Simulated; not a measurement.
**V2S: from a trial structure to a relaxed crystal**

Method: DFT PBE, scalar-relativistic, plane waves, PAW.

V2S was placed on the sites of a reported Li2Pt cell (P6/mmm, No. 191), with S in place of Pt, V in place of Li, at a guessed volume.

The final relaxation ran on this input, with the default PAW datasets:

```yaml
crystal:
  lattice:
    - [4.0674275824, 0.0, 0.0]
    - [-2.0337137912, 3.5224956144, 0.0]
    - [0.0, 0.0, 2.8268544695]
  atoms:
    - { symbol: V, position: [0.3333333333, 0.6666666667, 0.5] }
    - { symbol: V, position: [0.6666666667, 0.3333333333, 0.5] }
    - { symbol: S, position: [0.0, 0.0, 0.0] }
basis:
  ecutwfc: 420
kpoints:
  mp_grid: { grid: [12, 12, 16] }
hamiltonian:
  xc: pbe
scf:
  occupations: { method: gaussian, width: 0.1 }
output:
  forces: true
  stress: true
  eigenvalues: true
relax:
  adjacent_minimum: "off"
  f_tol: 0.01
  max_steps: 80
  cell: { stress_tol: 0.05 }
```

Launched as:

```bash
dft run input.yaml --threads 1 --pin off --max-ram 2560MiB --backend cpu --events-out ev --progress --plain --runs-dir out
```

It took 21 s on 1 thread of Intel(R) Xeon(R) 6975P-C (Granite Rapids), with other jobs on the host, peak memory 0.45 GiB.

End of the output:

```
SCF converged after 8 iterations
Free energy (F): -6725.712979 eV
Harris-Foulkes:  -6725.712979 eV  (|F-HF|=9.09e-13)
Internal energy: -6725.701052 eV  (E = F + TS)
E sigma→0 (E₀):  -6725.707015 eV
Entropy (-TS):   -0.011927 eV (-3.976 meV/atom)
Fermi energy:    15.820616 eV
--- Per-component energies (eV) ---
  E_band       = -274.091603
  E_kinetic    = 785.119291
  E_local      = -2182.598959  (includes V_loc(G=0)·N_el)
  E_nonlocal   = -54.919173
  E_hartree    = 1003.087597
  E_xc         = -358.136487
  E_vxc        = -418.562095  (∫ρ·V_xc dr)
  E_paw        = -2831.094481  (= ΣΔE_a)
  E_vpaw       = -409.306412  (= ΣTr[D̂ρ^β])
  E_aug_tail   = 0.000552  (compensation charges beyond the density's cutoff)
  E_ewald      = -3087.159392
  E_smearing   = -0.011927  (= −TS)
  E_closure    =  0.000000  (closes the sum)
  Σ components = -6725.712979   (vs F -6725.712979, Δ=0.00e0)
--- Forces (eV/Å), atoms counted from 1 ---
  atom   1  V      0.00000000     0.00000000     0.00000000
  atom   2  V      0.00000000     0.00000000     0.00000000
  atom   3  S      0.00000000     0.00000000     0.00000000
  max |Σ_I F_I| component: 3.70e-17 eV/Å
--- Stress (GPa, compression-positive) ---
        0.000140       0.000000       0.000000
        0.000000       0.000140       0.000000
        0.000000       0.000000       0.000491
  P = ⅓ Tr σ = 0.0003 GPa (0.003 kbar)
--- Relaxed structure (4 steps of the walk, 4 accepted, 1 SCFs on fresh bases) ---
  F+E_penalty+E_count = -6725.71297903 eV   max|allowed force component| = 1.234e-16 eV/Å   (the final SCF, on the basis selected at the relaxed cell)
  cell:  # Å, volume = 40.5495 Å³
    - [4.077241, 0.000000, 0.000000]
    - [-2.038620, 3.530994, 0.000000]
    - [0.000000, 0.000000, 2.816583]
  atoms:
    - { symbol: V, position: [0.333333, 0.666667, 0.500000] }
    - { symbol: V, position: [0.666667, 0.333333, 0.500000] }
    - { symbol: S, position: [0.000000, 0.000000, 0.000000] }
```

Total energies depend on the potentials used, so only differences within one code and one set of settings carry meaning.

The result has space group P6/mmm (No. 191). Around V lie 3 V at 2.35 Å, 6 S at 2.74 Å and 2 V at 2.82 Å; around S lie 12 V at 2.74 Å and 2 S at 2.82 Å.

Against the elements it lies at 0.39 eV/atom. Energies over the elements count from the elements' standard structures at the same level, with no empirical corrections.

For metals, differences of a few meV/atom aren't resolved.

Symmetry constrained the relaxation, so the result can be a saddle point.